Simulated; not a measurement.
Consider vertical energies of changing the electron count of C4H6S, SMILES CCC1=CS1 (the DFT code, driven from Python).

`c4h6s.py`
```python
import dft


def single_point(molecule, charge=0, unpaired=0):
    calc = molecule.calculation().basis(gaussian="def2-SVPD").correlation("MP2")
    if charge:
        calc = calc.charge(charge)
    if unpaired:
        calc = calc.spin("collinear", total=unpaired)
    return calc.run().report["free_energy_ev"]

geometry_ang = [
    ("C", [-0.8496, 0.3726, 1.0242]),
    ("C", [-0.0151, 0.8138, -0.1588]),
    ("C", [0.6225, -0.3198, -0.7736]),
    ("C", [1.0022, -1.5799, -0.8544]),
    ("S", [1.7319, -0.6465, -2.0408]),
    ("H", [-1.3822, 1.3185, 1.4365]),
    ("H", [-0.2893, -0.0604, 1.8106]),
    ("H", [-1.6456, -0.2601, 0.6903]),
    ("H", [-0.6202, 1.3436, -0.8677]),
    ("H", [0.7364, 1.541, 0.2155]),
    ("H", [0.7743, -2.5796, -0.4611]),
]
molecule = dft.Crystal.molecule()
for symbol, xyz in geometry_ang:
    molecule = molecule.atom(symbol, xyz)

parent = single_point(molecule, 0, 0)
cation = single_point(molecule, 1, 1)
print(f"E(N)   = {parent:.5f} eV")
print(f"E(N-1) = {cation:.5f} eV  (1 unpaired)")
print(f"vertical ionisation energy {cation - parent:.3f} eV")
anion = single_point(molecule, -1, 1)
print(f"E(N+1) = {anion:.5f} eV  (1 unpaired)")
print(f"vertical electron affinity {parent - anion:.3f} eV" + ("" if anion < parent else " (unbound in this basis)"))
print(f"fundamental gap IP - EA = {cation + anion - 2 * parent:.3f} eV")
```

What does it cost to change the electron count at this fixed geometry?

At this unrelaxed geometry removing an electron costs 7.06 eV and an added one is unbound in this basis (by 1.66 eV).

What the script printed:

Output of `python c4h6s.py`:
```text
E(N)   = -15043.73372 eV
E(N-1) = -15036.67103 eV  (1 unpaired)
vertical ionisation energy 7.063 eV
E(N+1) = -15042.07368 eV  (1 unpaired)
vertical electron affinity -1.660 eV (unbound in this basis)
fundamental gap IP - EA = 8.723 eV
```

Caveats:
- Total energies depend on the basis set; only differences at equal settings carry meaning.
- The geometry is a force-field or estimated start, not a minimum of this method, and the basis set is short of its limit. All parts are taken at fixed geometry, without zero-point energy. At an unrelaxed start these energies can be a whole eV from those at the minimum, and a small affinity can change sign.
- A negative electron affinity means that the anion is unbound here; its size hangs on the basis and tends to about zero as the basis grows, and so does its part in any gap built on it.
- Timing: 88 s on 1 thread of Arm Neoverse V2, on a shared host, peak memory 0.56 GiB.
